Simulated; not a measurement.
`FCC1CC1` at its PBE0-D4/def2-TZVP geometry, where that method's forces vanish. Total charge 0; spin multiplicity 1.

```json
{"atom": "F1", "x (Å)": "-1.0838", "y (Å)": "-1.2411", "z (Å)": "-1.7769"}
{"atom": "C2", "x (Å)": "-0.6877", "y (Å)": "-1.1791", "z (Å)": "-0.4489"}
{"atom": "C3", "x (Å)": "-0.4975", "y (Å)": "0.2320", "z (Å)": "-0.0154"}
{"atom": "C4", "x (Å)": "0.7814", "y (Å)": "0.9343", "z (Å)": "-0.3481"}
{"atom": "C5", "x (Å)": "0.5073", "y (Å)": "0.5160", "z (Å)": "1.0614"}
{"atom": "H6", "x (Å)": "-1.4604", "y (Å)": "-1.6813", "z (Å)": "0.1419"}
{"atom": "H7", "x (Å)": "0.2490", "y (Å)": "-1.7398", "z (Å)": "-0.3562"}
{"atom": "H8", "x (Å)": "-1.4004", "y (Å)": "0.8333", "z (Å)": "-0.0110"}
{"atom": "H9", "x (Å)": "1.5243", "y (Å)": "0.3790", "z (Å)": "-0.9082"}
{"atom": "H10", "x (Å)": "0.7329", "y (Å)": "1.9882", "z (Å)": "-0.5897"}
{"atom": "H11", "x (Å)": "1.0693", "y (Å)": "-0.3202", "z (Å)": "1.4611"}
{"atom": "H12", "x (Å)": "0.2657", "y (Å)": "1.2788", "z (Å)": "1.7900"}
```

(1) For each bond, give half the difference of the two atoms' forces along it (eV/Å; positive pushes the atoms apart) under PBE-D4, r2SCAN-D4, B3LYP-D4, ωB97M-V in def2-TZVPP. (Estimate.)

Answers

(1) The calculation gave: 
```tsv
bond	length (Å)	PBE-D4	r2SCAN-D4	B3LYP-D4	ωB97M-V
F1–C2	1.387	0.54	0.37	0.41	0.24
C2–C3	1.488	-0.14	-0.05	0.03	0.10
C2–H6	1.095	0.08	-0.07	-0.14	-0.15
C2–H7	1.096	0.10	-0.07	-0.13	-0.14
C3–C4	1.497	0.21	0.18	0.23	0.19
C3–C5	1.500	0.21	0.19	0.24	0.20
C3–H8	1.085	0.06	-0.08	-0.15	-0.17
C4–C5	1.496	0.21	0.21	0.30	0.28
C4–H9	1.083	0.05	-0.07	-0.12	-0.12
C4–H10	1.082	0.04	-0.08	-0.13	-0.13
C5–H11	1.084	0.05	-0.07	-0.12	-0.12
C5–H12	1.082	0.03	-0.08	-0.13	-0.13
```

B3LYP here is the variant with VWN-RPA as its local correlation; programs differ in this.

All numbers were calculated with an electronic-structure code.

Wall times of runs on this molecule (12 atoms): PBE-D4/def2-TZVPP single point, 2.5 s; PBE0-D4/def2-TZVPP single point, 2.6 s; r2SCAN-D4/def2-TZVPP single point, 4.6 s; B97M-V/def2-TZVPP single point, 8.5 s; PBE0-D4/def2-TZVP relaxation, 20 s; PBE0-D4/def2-TZVP vibrational analysis, 2.2 min. They ran on 4 threads of Arm Neoverse V1 (where recorded). Some hosts were shared, so the times are rough. The program was a development build.
